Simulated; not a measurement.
A made-up structure of C$_{3}$H$_{4}$N (charge -1), closed shell:

```
8
angstrom
C -0.0029 0.4666 -1.0068
N 0.0435 1.7371 -0.7661
C -0.4070 -0.4925 -0.1264
C 0.1899 -0.8427 1.0310
H 0.4965 2.1636 -1.5743
H -1.2576 -1.0893 -0.4704
H -0.1570 -1.6996 1.5990
H 1.0465 -0.2884 1.3996
```

It is relaxed with PBE-D4/def2-SVPD and then PBE0-D4/def2-TZVPD. Atoms count as bonded within 1.22 times the sum of their covalent radii (H–H: 0.88 Å). The end point is not checked to be a true minimum.

Task: Does its bonding change? (A judgement: the text doesn't fix the answer.)

Result: The calculation gives: No: no bond forms or breaks.

Where it ends: The first stage lowers the energy by 0.20 eV in 9 steps. It ends as C₃H₄N ([CH2][CH][C][NH]), total charge -1:
```csv
atom,x (Å),y (Å),z (Å)
C1,0.1307,0.5033,-1.0068
N2,-0.0512,1.7732,-0.9001
C3,-0.3661,-0.4561,-0.0723
C4,0.1794,-0.8934,1.0924
H5,0.4218,2.2370,-1.6804
H6,-1.2326,-1.0063,-0.4535
H7,-0.2011,-1.7732,1.6025
H8,1.0711,-0.4296,1.5038
```

The highest PBE0 orbital of the anion lies well above zero, so the extra electron may be unbound in the gas phase.

Labels in which every atom is bracketed show which atoms are joined, not bond orders.

For scale, one of the runs: PBE0-D4/def2-TZVPD relaxation, 184 basis functions, launched by `dft run in.yaml --threads 2 --pin off --events-out ev --progress --plain --max-ram 4352MiB`. The run took about 34 s on 2 CPU threads of an Arm Neoverse V1 (shared host).
